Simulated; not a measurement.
Cubic perovskite KNbO₃ (cubic high-temperature phase) was calculated with PBE-D4 (plane waves, PAW).

Run with plane-wave cutoff 520 eV, 8×8×8 k mesh, Fermi–Dirac smearing 0.01 eV, no spin polarisation, scalar-relativistic PAW data made under PBE.

Cell (relaxed at this level):

```xyz
5
Lattice="4.0099 0.0000 0.0000 0.0000 4.0099 0.0000 0.0000 0.0000 4.0099" Properties=species:S:1:pos:R:3 pbc="T T T"
K      0.0000     0.0000     0.0000
Nb     2.0049     2.0049     2.0049
O      2.0049     0.0000     2.0049
O      0.0000     2.0049     2.0049
O      2.0049     2.0049     0.0000
```

Problem. Give the computed band gap and smallest direct gap on the k points sampled.

Solution. 
- band gap = 1.56 eV
- smallest direct gap on the k points sampled = 2.21 eV

Note: the relaxation could not lower the start's symmetry, so the cell can be a saddle point above a distorted one.

Spin–orbit coupling is not included.

Static lattice: no zero-point or thermal effects.

Cost on a shared machine: around 60 core-seconds (rough).
